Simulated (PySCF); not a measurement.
Choosing a molecule for a target property.

Species are written as SMILES; each is one conformer at its optimised geometry, gas phase, non-relativistic unless stated; the electronic structure was computed with PySCF and density fitting.

The conformers computed, where there is a choice (atom-mapped SMILES and torsion angles):
- `[SiH3:1][CH2:2][C:3]1=[CH:4][C:5]2([CH2:6][CH2:7]2)[C:8]([Cl:9])=[CH:10]1`: Si1–C2–C3–C4 99°
- `[CH3:1][CH2:2][C:3]1=[C:4]([Cl:5])[SiH2:6][CH:7]=[CH:8][CH:9]=[CH:10]1`: C1–C2–C3–C4 -105°
- `[N:1]#[C:2][c:3]1[cH:4][cH:5][cH:6][c:7]([O:8][SiH3:9])[cH:10]1`: C6–C7–O8–Si9 178°

The conformers of `COC(=O)[C@H]1CCCC(=O)C1` and `C#C[C@@]1(CCl)C=C[SiH2]CC1` aren't listed.

Problem. Wanted: dipole moment above 2.6 D (PBE0/pcSseg-1) and smallest rotational constant below 1 GHz (GFN2-xTB), at GFN2-xTB geometries. Which candidate meets both?
A. `CCC1=C(Cl)[SiH2]C=CC=C1`
B. `[SiH3]CC1=CC2(CC2)C(Cl)=C1`
C. `N#Cc1cccc(O[SiH3])c1`
D. `Cc1cn([SiH3])cn1`

Solution. C. Computed values:
| species | dipole moment | smallest rotational constant |
| --- | --- | --- |
| [SiH3]CC1=CC2(CC2)C(Cl)=C1 | 1.55 D | 0.466 GHz |
| CCC1=C(Cl)[SiH2]C=CC=C1 | 2.00 D | 0.591 GHz |
| Cc1cn([SiH3])cn1 | 3.22 D | 1.130 GHz |
| N#Cc1cccc(O[SiH3])c1 | 4.12 D | 0.535 GHz |

Problem. Wanted: HOMO–LUMO gap between 6 eV and 7 eV (PBE0/pcSseg-1) and HOMO energy above -9 eV (PBE0/pcSseg-1), at GFN2-xTB geometries. Which candidate meets both?
A. `N#CCC#N`
B. `N#Cc1cccc(O[SiH3])c1`
C. `C#C[C@@]1(CCl)C=C[SiH2]CC1`
D. `C1=C[SiH2]C(Cl)=C(C=C1)CC`
E. `[SiH3]CC1=CC2(CC2)C(Cl)=C1`
F. `COC(=O)[C@H]1CCCC(=O)C1`

Solution. F. Computed values:
```csv
species,HOMO–LUMO gap,HOMO energy
C1=C[SiH2]C(Cl)=C(C=C1)CC,5.08 eV,-6.62 eV
[SiH3]CC1=CC2(CC2)C(Cl)=C1,5.24 eV,-6.04 eV
N#Cc1cccc(O[SiH3])c1,5.73 eV,-7.34 eV
COC(=O)[C@H]1CCCC(=O)C1,6.54 eV,-7.11 eV
C#C[C@@]1(CCl)C=C[SiH2]CC1,7.12 eV,-7.59 eV
N#CCC#N,9.78 eV,-10.17 eV
```

Cost: 7 timed runs behind this (PBE0/pcSseg-1 NMR shielding; inputs of 7 to 23 atoms) took 3.4 s to 2.4 min of wall time each (median 63 s), on one thread of various Arm Neoverse and Intel Xeon processors (where recorded). Some hosts were shared with other jobs, which can slow a run.
